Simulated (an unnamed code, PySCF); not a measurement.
Molecule: C₆H₁₁ (charge 0, doublet). It need not be the lowest isomer of its formula. SMILES: [CH2]/C(C)=C/CC
Structure (B3LYP-D3(BJ)/def2-TZVP (unnamed code) minimum search):
```xyz
17

C      2.4702     0.4553     0.0245
C      1.3659    -0.4571     0.5849
C      0.0581     0.2463     0.7196
C     -1.0702     0.0516    -0.0726
C     -1.0569    -0.9847    -1.1743
C     -2.2144     0.7963     0.1331
H      3.4246    -0.0728    -0.0268
H      2.6046     1.3366     0.6547
H      2.2149     0.8007    -0.9788
H      1.6849    -0.8200     1.5688
H      1.2687    -1.3374    -0.0522
H      0.0002     1.0136     1.4862
H     -0.9076    -1.9895    -0.7731
H     -0.2519    -0.7983    -1.8880
H     -1.9984    -0.9796    -1.7217
H     -2.2588     1.5441     0.9141
H     -3.0976     0.6563    -0.4745
```
Charge 0, spin multiplicity 2.
Markedly spin-contaminated UHF reference, which strains HF, MP2 and, less, CCSD(T): [CH2]/C(C)=C/CC.

Property: enthalpy of formation at 298 K (from the atomisation energy, B3LYP-D3(BJ)/def2-TZVP harmonic zero-point and thermal terms from PySCF, and the atoms' enthalpies of formation in the G2/97 table; no spin-orbit terms, and no core term in the frozen-core levels), in kcal/mol. Valence correlation only, unless marked. Open shells are spin-unrestricted. No spin-orbit coupling. Non-relativistic unless marked X2C. The coupled-cluster limit lacks core correlation, which all-electron functionals hold. CBS(X,Y): correlation extrapolated as X^-3; Hartree-Fock from the larger set. [CCSD(T)-MP2]/basis is that difference in the basis named.

```
level                            program  enthalpy of formation at 298 K (kcal/mol)
------------------------  --------------  -----------------------------------------
PBE-D4/def2-TZVPD        unnamed + dftd4                                      -14.3
revPBE-D3(BJ)/def2-TZVPD  unnamed + dftd3                                       25.3
revPBE-D4/def2-TZVPD     unnamed + dftd4                                       20.4
r2SCAN-D4/def2-TZVPD     unnamed + dftd4                                       14.1
```

Question: Predict the RI-MP2/CBS(cc-pVTZ,cc-pVQZ)+[CCSD(T)-MP2]/cc-pVTZ result (unnamed code).

Answer: 24.9 kcal/mol
